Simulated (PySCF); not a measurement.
# QCISD(T)/STO-6G run of AlCl (aluminium monochloride)

Aim: the energy change on altering one bond length of AlCl (aluminium monochloride) at QCISD(T)/STO-6G, from 2 runs. The job is set up through a Python script.

The calculation is run with PySCF 2.14.0.

15 further runs of the same task are left out: 4 that didn't finish, 11 set aside as unsound or not needed.

**1. The molecule**

AlCl has 2 atoms, charge 0, and is taken as a singlet. As SMILES, `[Al][Cl]`. The bond length is the measured one.

Bond lengths: Al1–Cl2 2.130 Å.

**2. The energy at QCISD(T)/STO-6G**

The input, run.py:

```python
from pyscf import gto, cc

molecule = gto.M(
    atom='''
Al     0.000000     0.000000     0.000000
Cl     0.000000     0.000000     4.025330
''',
    max_memory=1860,
    unit='bohr',
    verbose=3,
    basis='sto-6g',
)

mf = molecule.RHF()
mf.conv_tol = 1e-10
mf.kernel()
if not mf.converged:
    mf = mf.newton().run(mf.mo_coeff, mf.mo_occ)

mycc = cc.QCISD(mf, frozen=10)
mycc.kernel()
e_t = mycc.qcisd_t()
etot = mycc.e_tot + e_t
print('E = %.10f Eh' % etot)
```

Launch:

```bash
OMP_NUM_THREADS=1 python run.py
```

Log:

```text
converged SCF energy = -699.02243449169
E(QCISD) = -699.0602886748117  E_corr = -0.03785418312196983
QCISD(T) correction = -0.000564889969751614
E = -699.0608535648 Eh
```

Wall time 0.84 s (1 thread of Arm Neoverse V2, shared host); peak memory 0.12 GiB.

**3. The distorted shape, same level**

The input, run.py:

```python
from pyscf import gto, scf, cc

mol = gto.M(
    atom='''
Al   0.000000   0.000000  -2.556087
Cl   0.000000   0.000000   2.130113
''',
    verbose=3,
    basis='sto-6g',
    spin=0,
    max_memory=1860,
)

mf = scf.RHF(mol)
mf.conv_tol = 1e-10
mf.kernel()
if not mf.converged:
    mf = mf.newton().run(mf.mo_coeff, mf.mo_occ)

mycc = cc.QCISD(mf, frozen=10)
mycc.kernel()
e_t = mycc.qcisd_t()
etot = mycc.e_tot + e_t
print('E(%s) = %.9f' % ('QCISD(T)', etot))
```

Launch:

```bash
OMP_NUM_THREADS=1 python run.py
```

Log:

```text
converged SCF energy = -698.842418693033
E(QCISD) = -698.8809176637138  E_corr = -0.03849897068047069
QCISD(T) correction = -2.13943523292376e-07
E(QCISD(T)) = -698.880917878
```

Run time: 0.72 s. Hardware: 1 thread of Arm Neoverse V2, shared host; peak memory 0.1 GiB.

**4. Outcome**

Level: QCISD(T)/STO-6G, 10 core orbitals frozen.

```
                                                           quantity          value
                                          first shape: total energy  -699.06085 Eh
                  first shape: dipole moment (Hartree–Fock density)         4.34 D
                   first shape: HOMO energy (Hartree–Fock orbitals)       -5.91 eV
                   first shape: LUMO energy (Hartree–Fock orbitals)        8.72 eV
                 first shape: HOMO–LUMO gap (Hartree–Fock orbitals)       14.63 eV
          first shape: correlation energy (10 core orbitals frozen)      -38.4 mEh
                                        first shape: (T) correction      -0.56 mEh
                                         first shape: T1 diagnostic          0.008
                                      distorted shape: total energy  -698.88092 Eh
              distorted shape: dipole moment (Hartree–Fock density)        22.06 D
               distorted shape: HOMO energy (Hartree–Fock orbitals)       -1.52 eV
               distorted shape: LUMO energy (Hartree–Fock orbitals)        3.75 eV
             distorted shape: HOMO–LUMO gap (Hartree–Fock orbitals)        5.26 eV
      distorted shape: correlation energy (10 core orbitals frozen)      -38.5 mEh
                                    distorted shape: (T) correction       0.00 mEh
                                     distorted shape: T1 diagnostic          0.002
energy change with the Al1–Cl2 bond stretched from 2.130 to 4.686 Å       4.896 eV
```

In words: With the Al1–Cl2 bond stretched from 2.130 to 4.686 Å the energy rises by 4.90 eV (113 kcal/mol). The first shape isn't relaxed at this level, so the change isn't measured from a minimum. The minimal basis adds a large error of its own. The triples (first shape) make up 1.5 % of the correlation energy. The triples (distorted shape) make up 0.0 % of the correlation energy.
